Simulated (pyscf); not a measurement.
Optimised with ωB97X-D3(BJ)/def2-SVP in PySCF.

**Question.** For O=SiH–O–SiH₃ + H₂ → HO–SiH: [singlet] + HO–SiH₃, a concerted two-bond exchange (singlet surface; O–Si, H–H broken, H–O, H–O formed), PBE/def2-TZVP gives ΔE‡ = 66.6 kcal/mol and ΔE = +29.5 kcal/mol (zero: the separated reactants). In which direction and how far do B3LYP-D3(BJ)/def2-TZVP, M06-2X/def2-TZVP, ωB97M-D3(BJ)/def2-TZVP move these?

**Answer.** B3LYP-D3(BJ): ΔE‡ = 76.6 kcal/mol, ΔE = +31.7 kcal/mol; M06-2X: ΔE‡ = 84.7 kcal/mol, ΔE = +30.4 kcal/mol; ωB97M-D3(BJ): ΔE‡ = 85.6 kcal/mol, ΔE = +28.0 kcal/mol. PBE's barrier lies under all of them, by 9.9 to 18.9 kcal/mol. Its reaction energy lies among theirs. Low barriers are usual for a GGA, whose delocalisation error favours stretched bonds. On the product side the descent ends in an adduct with a O–Si contact (not fully relaxed), 11.0 kcal/mol under the separated species and 68.3 kcal/mol under the saddle at ωB97X-D3(BJ)/def2-TZVP. What is counted as broken (O–Si) persists as a longer contact in the product adduct; parting that adduct is a step of its own. At ωB97X-D3(BJ)/def2-TZVP the barrier from the zero used here is 90.2 kcal/mol. O=SiH–O–SiH₃ lies 9.9 kcal/mol over its isomer HO–Si:–O–SiH₃ [singlet] (electronic energy, ωB97M-D3(BJ)/def2-TZVP). One saddle was located; it need not be the lowest between these sides. The saddle was optimised as a closed shell (⟨S²⟩ = 0), though its restricted solution is unstable towards spin polarisation: a spin-polarised solution may lie lower, and the barriers are less safe than the reaction energies.
